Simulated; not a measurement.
`C/C(=C/F)CF` + H–F → `C/C(F)=C\F` + `CF`  (substitution at a C–C bond)

Program: an electronic-structure code. Geometries: PBE0-D4/def2-TZVP. ΔE: electronic, gas phase. CCSD(T)/CBS adds triple-zeta CCSD(T) − MP2 to the extrapolated MP2 energy (def2 sets, frozen cores). This one scheme is used for every species. Double bonds are as drawn, so ΔE can hold a change between cis and trans. DFT in def2-TZVPP. Each species was taken in one conformer, which may not be the lowest.

| level | ΔE (kJ/mol) |
| --- | --- |
| LDA (SPW92) | 54.8 |
| r2SCAN-D4 | 50.0 |
| B97M-V | 46.7 |
| r2SCAN0-D4 | 54.5 |
| BHLYP-D4 | 50.5 |
| BHLYP | 44.6 |
| MP2/def2-QZVPP | 74.9 |
| HF/CBS(def2) | 39.3 |

(1) What does CCSD(T)/CBS give? (An estimate is asked.)

Largest T1 diagnostic among the species: 0.012.

Answers

(1) The program gave: +65.8 kJ/mol. The listed levels differ from it by -11.0, -15.8, -19.1, -11.3, -15.3, -21.2, 9.1, -26.5 kJ/mol.

At CCSD(T), def2-SVP lies −14.3 kJ/mol from the extrapolated value and def2-TZVPP −3.5 kJ/mol. In def2-TZVPP, CCSD(T) changes the Hartree–Fock value by +22.8 kJ/mol (the triples alone add +2.3 kJ/mol) and MP2 changes it by +33.4 kJ/mol.

CCSD(T)/CBS has its own doubt, a few kJ/mol and more with outer-core shells, so smaller differences from it don't rank the levels.

Wall-clock times of runs on species here (2 to 12 atoms): PBE0-D4/def2-TZVPP single point (4 runs), 0.15 to 2.6 s each; PBE0-D4/def2-TZVP vibrational analysis (4 runs), 1.2 s to 2.6 min each. They ran on 2 to 4 threads of AMD EPYC 7B13 (where recorded). Some hosts were shared, so the times are rough. The program was a development build.
